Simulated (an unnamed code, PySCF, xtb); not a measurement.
Bonds broken one at a time in the series ethynyl-X. All species are isolated molecules in the gas phase. One relaxed conformer stands for each flexible species; it need not be the lowest. Strings in code marks are SMILES.

Quantity: homolytic bond dissociation enthalpy at 298 K (no spin–orbit term), in kcal/mol. Thermal and zero-point terms are GFN2-xTB rigid-rotor harmonic values (xtb).

Level 1: frozen-core MP2/cc-pVTZ // PBE-D3(BJ)/def2-TZVP (unnamed code)
Level 2: B3LYP/6-311+G** // PBE-D3(BJ)/def2-TZVP (PySCF)
Level 3: M06-2X/6-31G* // PBE-D3(BJ)/def2-TZVP (PySCF)
Level 4: PBE/6-31G* // PBE-D3(BJ)/def2-TZVP (PySCF)

| species | level 1 | level 2 | level 3 | level 4 |
|---|---|---|---|---|
| S–C bond of `C#CSC`, giving `C#C[S]` and `[CH3]` | 76.6 | 54.4 | 65.7 | 60.7 |
| N–C bond of `C#CN(C)C`, giving `C#C[N]C` and `[CH3]` | 82.7 | 58.0 | 72.5 | 63.7 |
| C–C bond of `C#CCC`, giving `C#C[CH2]` and `[CH3]` | 92.5 | 69.9 | 83.3 | 77.3 |
| O–C bond of `C#COC`, giving `C#C[O]` and `[CH3]` | 57.0 | 42.7 | 56.3 | 46.4 |
| C–C bond of `C#CC(C)C`, giving `C#C[CH]C` and `[CH3]` | 91.8 | 66.9 | 81.5 | 74.1 |
